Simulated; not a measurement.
in.yaml

```yaml
crystal:
  periodic: [false, false, false]
  atoms:
    - {symbol: Ge, position_ang: [0.000000, -0.030265, 0.000000]}
    - {symbol: H, position_ang: [0.000000, 1.090584, -1.133489]}
    - {symbol: H, position_ang: [0.000000, 1.090579, 1.133493]}
basis:
  gaussian: {orbitals: def2-SVPD}
magnetization: {spin_polarized: true, initial_magnetization: 0}
correlation: {method: ccsd_t, electrons: valence}
scf: {lower_state_search: off}
```

```sh
$ dft run in.yaml --threads 1 --pin off --events-out ev --progress --plain --max-ram 2393MiB
```

Log:

```
these checks for a lower state are left out or cut short: stability, starts, cluster_reference, orbital_swaps, neighbouring_geometries, increment
527 factors; integrals over basis functions are off by at most 1.2e-3 eV
mean field evaluation 1: about -56496.3173 eV, gradient 5.1e0 eV
mean field evaluation 2: about -56496.3181 eV, gradient 5.1e0 eV
mean field evaluation 4: about -56496.6129 eV, gradient 9.3e-1 eV
mean field evaluation 8: about -56496.6164 eV, gradient 3.8e-4 eV
mean field -56496.61639671 eV, -2076.2123577969 hartree, gradient 1.1e-6 eV, S^2 0.000000; 0 other end points of the search recorded, 0 dependent functions left out
9 core orbitals not correlated: weight in the atoms' cores, before any rotation towards them, 1.000 or more for the frozen orbitals, at most 0.000 for the correlated occupied ones
reference -56496.61639671 eV, -2076.2123577969 hartree; 8, 8 occupied and 37, 37 virtual orbitals, 527 factors
second order -6.04147813 eV of doubles, -0.00000000 eV of singles
cycle   1  -6.11766593 eV  change   -7.6e-2 eV  update   7.2e-2
cycle   2  -6.41432685 eV  change   -3.0e-1 eV  update   2.8e-2
cycle   3  -6.44849937 eV  change   -3.4e-2 eV  update   1.3e-2
cycle   4  -6.44939839 eV  change   -9.0e-4 eV  update   4.3e-3
cycle   5  -6.45088032 eV  change   -1.5e-3 eV  update   1.2e-3
cycle   6  -6.45029963 eV  change    5.8e-4 eV  update   4.7e-4
cycle   7  -6.45025333 eV  change    4.6e-5 eV  update   1.6e-4
cycle   8  -6.45034204 eV  change   -8.9e-5 eV  update   5.5e-5
cycle   9  -6.45033599 eV  change    6.1e-6 eV  update   1.8e-5
perturbative correction -0.17274044 eV, -0.0063480941 hartree
Total energy: -56503.23947314 eV, -2076.4557513664 hartree
Checks for a lower state left out: stability, starts, cluster_reference, orbital_swaps, neighbouring_geometries, increment
```

Ran on 1 thread of Intel Xeon Platinum 8259CL, shared host: 2.1 s wall, 0.17 GiB peak host memory.
